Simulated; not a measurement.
in.yaml

```yaml
crystal:
  periodic: [false, false, false]
  atoms:
    - {symbol: N, position_ang: [0.000000, 0.000000, -0.472466]}
    - {symbol: Li, position_ang: [0.000000, 0.000000, 2.310492]}
    - {symbol: H, position_ang: [0.000000, 0.000000, -1.838027]}
basis:
  gaussian: {orbitals: 6-31G}
magnetization: {spin_polarized: false, initial_magnetization: 3}
hamiltonian: {xc: {name: r2SCAN}}
correlation: {method: fic_mrcisd_q, electrons: valence}
accuracy: high
output: {forces: true}
```

```sh
$ dft run in.yaml --threads 1 --pin off --events-out ev --progress --plain --max-ram 2393MiB
```

One thing in this input was set wrong on purpose, beside settings that are merely unusual. What is the gravest fault, and what does the program do?

Method needs an active space. How the run ends: refused.
```
Error: this correlation method needs an active space: name one as the reference
```

Timing: the CCSD(T)/6-31G run behind this (3 atoms in its input) lasted 0.03 s of wall time on one thread of Arm Neoverse N1. The host was shared, and the program was a development build.
